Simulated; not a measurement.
`[CH3][AlH][SiH3]`. Charge 0, multiplicity 1.

Z-matrix (Å, degrees):
```
C
Al 1 1.953
H 1 1.092 2 113.7
H 1 1.096 2 110.5 3 -121.7
H 1 1.096 2 110.2 3 121.3
Si 2 2.461 1 120.6 3 -1.5
H 2 1.593 1 118.9 3 178.7
H 6 1.490 2 114.1 1 179.6
H 6 1.494 2 110.9 1 58.4
H 6 1.494 2 110.7 1 -59.3
```

**Question.** What are the harmonic wavenumbers in cm⁻¹ at PBE0-D4/def2-TZVP (finite differences of forces, unscaled)? (An estimate is asked.)

**Answer.** The calculation gave: 23i, 20, 125, 311, 372, 422, 443, 566, 633, 658, 754, 866, 935, 940, 1215, 1434, 1440, 1896, 2184, 2189, 2206, 3032, 3102, 3134.

Wall-clock times of runs on this molecule (10 atoms): PBE0-D4/def2-TZVP relaxation, 13 s; PBE0-D4/def2-TZVP vibrational analysis, 1.8 min. They ran on 2 threads (processor not recorded). The program was a development build.
